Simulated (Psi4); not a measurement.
# AlH2ClO (SMILES [OH][AlH][Cl]): M06-L/cc-pV(D+d)Z (sweep point 2)

Aim: the vertical singlet–triplet gap of AlH2ClO at M06-L/cc-pV(D+d)Z (sweep point 2), from 2 runs. 

Program for the calculation: Psi4 1.11.

2 further runs of the same task are left out: 1 that didn't finish, 1 set aside as unsound or not needed.

## Step 1: The structure to begin with

The species is AlH2ClO (5 atoms), meant as a singlet with charge 0. SMILES: `[OH][AlH][Cl]`. Geometry: relaxed at PBE0-D4/def2-TZVP. This is one conformer, not always the lowest.

Bond lengths: O1–Al2 1.684 Å, Al2–Cl3 2.096 Å, O1–H4 0.956 Å, Al2–H5 1.563 Å. Angles: O1–Al2–Cl3 119.8°, O1–Al2–H5 119.3°, Cl3–Al2–H5 120.9°, Al2–O1–H4 124.3°.

## Step 2: The energy at M06-L/cc-pV(D+d)Z (sweep point 2)

alclh2o.inp

```
memory 1.6 GB

molecule geom {
  O     -1.110100     0.370900    -0.514400
  Al     0.431000     0.184900     0.137500
  Cl     1.114900    -1.725400     0.662800
  H     -1.719500    -0.349100    -0.669500
  H      1.333500     1.445000     0.342200
  symmetry c1
}

set basis cc-pV(D+d)Z
set puream true
set scf_type pk
set dft_radial_points 99
set dft_spherical_points 590

energy_value, wavefunction = energy("m06-l", return_wfn=True)
print_variables()
```

The run is started by

```
$ psi4 alclh2o.inp alclh2o.out -n 1
```

alclh2o.out:

```text
[...]
  Running in c1 symmetry.
[...]
  Nuclear repulsion =  129.301590769676494
[...]
  Multiplicity = 1
[...]
  Nalpha       = 20
  Nbeta        = 20
[...]
    Number of basis functions: 70
[...]
   @RKS iter   1:  -778.93729048709758   -2.84847e-01   1.10696e-02 ADIIS/DIIS
[...]
   @RKS iter   9:  -779.17240689924847   -1.17418e-08   3.38416e-07 DIIS
[...]
    Orbital Energies [Eh]
    ---------------------
    Doubly Occupied:
       1A   -101.174636     2A    -55.806792     3A    -18.968847
       4A     -9.398501     5A     -7.101966     6A     -7.098129
       7A     -7.097379     8A     -4.136499     9A     -2.646777
      10A     -2.642689    11A     -2.638474    12A     -0.964933
      13A     -0.779981    14A     -0.479392    15A     -0.388039
      16A     -0.327749    17A     -0.313103    18A     -0.309013
      19A     -0.292001    20A     -0.290609
[...]
  @RKS Final Energy:  -779.17240689924847
   => Energetics <=
    Nuclear Repulsion Energy =            129.3015907696764941
    One-Electron Energy =               -1335.5980437598889239
    Two-Electron Energy =                 483.4954568034124236
    DFT Exchange-Correlation Energy =     -56.3714107124486006
    Empirical Dispersion Energy =           0.0000000000000000
    VV10 Nonlocal Energy =                  0.0000000000000000
    Total Energy =                       -779.1724068992484717
[...]
 Multipole Moments:
 ------------------------------------------------------------------------------------
     Multipole            Electronic (a.u.)      Nuclear  (a.u.)        Total (a.u.)
 ------------------------------------------------------------------------------------
 L = 1.  Multiply by 2.5417464519 to convert [e a0] to [Debye]
 Dipole X            :          1.4722099           -1.8025124           -0.3303025
 Dipole Y            :         -2.4419942            2.4594517            0.0174576
 Dipole Z            :          0.9155037           -1.0520314           -0.1365277
 Magnitude           :                                                    0.3578328
[...]
```

Run time: 16 s. Hardware: 1 thread of Intel Xeon Platinum 8488C (Sapphire Rapids), shared host; peak memory 0.94 GiB.

## Step 3: The triplet, same level

job.dat

```
memory 1.6 GB

molecule m {
  0 3
  O     -1.110100     0.370900    -0.514400
  Al     0.431000     0.184900     0.137500
  Cl     1.114900    -1.725400     0.662800
  H     -1.719500    -0.349100    -0.669500
  H      1.333500     1.445000     0.342200
  symmetry c1
}

set reference uks
set puream true
set scf_type pk
set dft_radial_points 99
set dft_spherical_points 590
set maxiter 150

energy('m06-l/cc-pV(D+d)Z')
```

The run is started by

```
$ psi4 -n 1 job.dat job.out
```

job.out:

```text
[...]
  Running in c1 symmetry.
[...]
  Nuclear repulsion =  129.301590769676494
[...]
  Multiplicity = 3
[...]
  Nalpha       = 21
  Nbeta        = 19
[...]
    Number of basis functions: 70
[...]
   @UKS iter   1:  -778.60629194022283    4.61511e-02   1.15132e-02 ADIIS/DIIS
[...]
   @UKS iter  44:  -778.93131617118581   -7.04233e-09   7.27783e-08 DIIS
[...]
   @S^2 Observed:                2.005479179E+00
[...]
    Orbital Energies [Eh]
    ---------------------
    Alpha Occupied:
       1A   -101.215161     2A    -55.786694     3A    -19.036384
       4A     -9.437633     5A     -7.143242     6A     -7.139123
       7A     -7.135197     8A     -4.123323     9A     -2.631181
      10A     -2.629300    11A     -2.628622    12A     -1.033076
      13A     -0.816397    14A     -0.531244    15A     -0.421141
      16A     -0.379504    17A     -0.368354    18A     -0.355298
      19A     -0.341725    20A     -0.330116    21A     -0.078223
    Alpha Virtual:
      22A     -0.052555    23A      0.024725    24A      0.079219
      25A      0.105125    26A      0.156626    27A      0.186552
[...]
  @UKS Final Energy:  -778.93131617118581
   => Energetics <=
    Nuclear Repulsion Energy =            129.3015907696764941
    One-Electron Energy =               -1334.4401237999941259
    Two-Electron Energy =                 482.4679735099495019
    DFT Exchange-Correlation Energy =     -56.2607566508176831
    Empirical Dispersion Energy =           0.0000000000000000
    VV10 Nonlocal Energy =                  0.0000000000000000
    Total Energy =                       -778.9313161711858129
[...]
 Multipole Moments:
 ------------------------------------------------------------------------------------
     Multipole            Electronic (a.u.)      Nuclear  (a.u.)        Total (a.u.)
 ------------------------------------------------------------------------------------
 L = 1.  Multiply by 2.5417464519 to convert [e a0] to [Debye]
 Dipole X            :          1.1808519           -1.8025124           -0.6216605
 Dipole Y            :         -2.7549675            2.4594517           -0.2955157
 Dipole Z            :          0.8402075           -1.0520314           -0.2118239
 Magnitude           :                                                    0.7201810
[...]
```

It took 73 s on 1 thread of Intel Xeon Platinum 8488C (Sapphire Rapids), shared host; peak memory 0.94 GiB.

## Step 4: What came out

At M06-L/cc-pV(D+d)Z (sweep point 2):

| quantity | value |
| --- | --- |
| singlet: total energy | -779.17241 Eh |
| singlet: dipole moment | 0.91 D |
| singlet: HOMO energy | -7.91 eV |
| singlet: LUMO energy | -0.89 eV |
| singlet: HOMO–LUMO gap | 7.02 eV |
| triplet: total energy | -778.93132 Eh |
| triplet: dipole moment | 1.83 D |
| triplet: HOMO energy (highest over α and β) | -2.13 eV |
| triplet: ⟨S²⟩ | 2.005 |
| vertical energy of the triplet above the singlet | 6.560 eV |

**Reading.** At this shape the triplet lies 6.56 eV (633 kJ/mol) above the singlet.
